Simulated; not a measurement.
Spin states of LiF, started from a rough parent molecule geometry. Each multiplicity (1, 3) was relaxed separately, from its own frozen-core CCSD(T)/6-31G geometry; that of the singlet:

```xyz
2

Li    -0.4077    -0.3494    -0.5829
F      0.4077     0.3494     0.5829
```

Charge 0. Energies are electronic, without zero-point terms. Runs at multiplicity 5 are not shown (unconverged, doubtful or too high), so this orders the listed states alone. The multiplicity alone is fixed; the spatial state is the one that the search reached.

Results with frozen-core full CI/6-31G (restricted for the singlet, unrestricted otherwise):

```csv
state,ΔE (kcal/mol),<S²> of the reference,point group,bonding,Hessian
singlet,0.0,0.00,C∞v,same bonds,minimum
triplet,112.6,2.00,C∞v,"separated Li + F (closest contact Li···F 4.6 Å), [F].[Li]",shallow minimum of a very loose contact (lowest mode 34 cm⁻¹)
```

- singlet: Bond lengths (Å): Li1–F2 1.585.
- triplet: Shortest distance (Å): Li1···F2 4.60.

Full CI is exact only within this basis and frozen core, and gives the lowest state of the symmetry of its starting determinant. Frozen core orbitals: 1, fewer than the noble-gas cores hold.
triplet: Which piece holds the spin is not read from the run.
triplet: Distances between the pieces and their soft modes are only loosely converged.
